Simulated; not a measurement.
C4H7FS can be A, `CC(=S)C(C)F`, or B, `CC(C)(F)C=S`.

Isolated molecules relaxed with PBE0-D4/def2-TZVP; ΔE leaves out vibrations. CBS: MP2 limit from def2 TZ/QZ plus the TZ coupled-cluster correction, frozen cores. DFT in def2-TZVPP. B3LYP here is the variant with VWN-RPA as its local correlation; programs differ in this. Each species was taken in one conformer, which may not be the lowest.

Q: Which is lower in electronic energy at CCSD(T)/CBS, and by how much? (Best estimate.)

A: the program gave: A, by 2.7 kcal/mol.

Q: Give E(B) − E(A) in kcal/mol with B3LYP, PBE0-D4, CCSD(T)/def2-TZVPP, CCSD/def2-TZVPP, PBE-D4, HF/def2-TZVPP, MP2/def2-TZVPP. (An estimate is asked.)

A: The calculation gave: B3LYP 3.8, PBE0-D4 3.9, CCSD(T)/def2-TZVPP 2.3, CCSD/def2-TZVPP 2.2, PBE-D4 4.2, HF/def2-TZVPP 3.3, MP2/def2-TZVPP 2.5. None reverses the order clearly.

Largest T1 diagnostic: 0.014.

In def2-TZVPP, CCSD(T) changes the Hartree–Fock value by −0.9 kcal/mol (the triples alone add +0.1 kcal/mol) and MP2 changes it by −0.7 kcal/mol.

Wall times of runs on species here (13 atoms): PBE-D4/def2-TZVPP single point (2 runs), 2.2 to 2.6 s each; PBE0-D4/def2-TZVP relaxation (2 runs), 11 to 12 s each. They ran on one NVIDIA H100 GPU, with 2 threads of AMD EPYC 7R13. The hosts and some GPUs were shared, and the program was a development build.
